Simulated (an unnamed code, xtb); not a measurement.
# Two structures of CH5OS+

Structure a is a singlet given by its coordinates and structure b is `C[SH+]O`, a singlet. Both are gas-phase species (loosely bound parts included), relaxed with BLYP-D3(BJ)/def2-SVP; the shapes shown needn't be the lowest conformers.

a (Å):

```yaml
atoms:
  - { symbol: C, position_ang: [-0.3183, 1.2639, 0.3313] }
  - { symbol: O, position_ang: [-0.9881, 1.1280, 1.4536] }
  - { symbol: S, position_ang: [-0.7268, -0.5436, -1.0262] }
  - { symbol: H, position_ang: [-1.8947, 1.5120, 1.4118] }
  - { symbol: H, position_ang: [0.7629, 1.0836, 0.4438] }
  - { symbol: H, position_ang: [-0.6355, 2.0199, -0.4104] }
  - { symbol: H, position_ang: [0.4047, -0.4251, -1.7908] }
  - { symbol: H, position_ang: [-0.1495, -1.4447, -0.1709] }
```

Close contacts (Å): C1–O2 1.31, C1–S3 2.30, C1–H5 1.10, C1–H6 1.11, O2–H4 0.99, S3–H7 1.37, S3–H8 1.37.

b (Å):

```xyz
8

C    -1.4514    0.4385    0.3114
O     0.8240    0.5998   -1.1078
S     0.2365    1.1269    0.3425
H    -2.0339    1.0698   -0.3847
H    -1.8436    0.5324    1.3451
H    -1.4065   -0.6160   -0.0178
H     0.8126    0.1752    1.1619
H     1.2940    1.3508   -1.5479
```

Energies in hartree; the thermal terms are from BLYP-D3(BJ)/def2-SVP harmonic frequencies (ideal gas, rigid rotor, one conformer each, 298.15 K, 1 atm) and include the zero-point energy:

```
                               a           b
E, CCSD(T)/def2-TZVP  −513.569616  −513.573083
   zero-point energy     0.058283     0.059886
        H(298 K) − E     0.064509     0.065643
        G(298 K) − E     0.030358     0.033049
```

Q: Work out ΔE, ΔE₀, ΔH and ΔG for a → b in kJ/mol (1 Eh = 2625.50 kJ/mol) and the equilibrium ratio [b]/[a].

A: 1. ΔE = −513.573083 − (−513.569616) = −0.003467 Eh = −9.10 kJ/mol.
2. ΔE₀ = ΔE + ΔZPE = −0.003467 + (+0.001603) Eh = −4.89 kJ/mol.
3. ΔH = ΔE + (+0.001134) Eh = −6.13 kJ/mol.
4. ΔG = ΔE + (+0.002691) Eh = −2.04 kJ/mol, so ΔS = (ΔH − ΔG)/T = −13.7 J/(mol K).
5. kT = 0.9442 mEh, so K = [b]/[a] = exp(−ΔG/kT) = exp(+0.82) ≈ 2.3.

The two are too close for this level to say which is favoured. An error of 4 kJ/mol in ΔG would change K by a factor of 5. BLYP-D3(BJ)/def2-SVP gave ΔE the other sign. Mirror images and further conformers aren't counted.

Other levels gave ΔE = +49.9 (BLYP-D3(BJ)/def2-SVP); −3.6 (HF/def2-TZVP); −16.7 (MP2/def2-TZVP) kJ/mol. The correlated steps freeze 7 core orbitals. Programs: unnamed code.

The unnamed code was a development build.
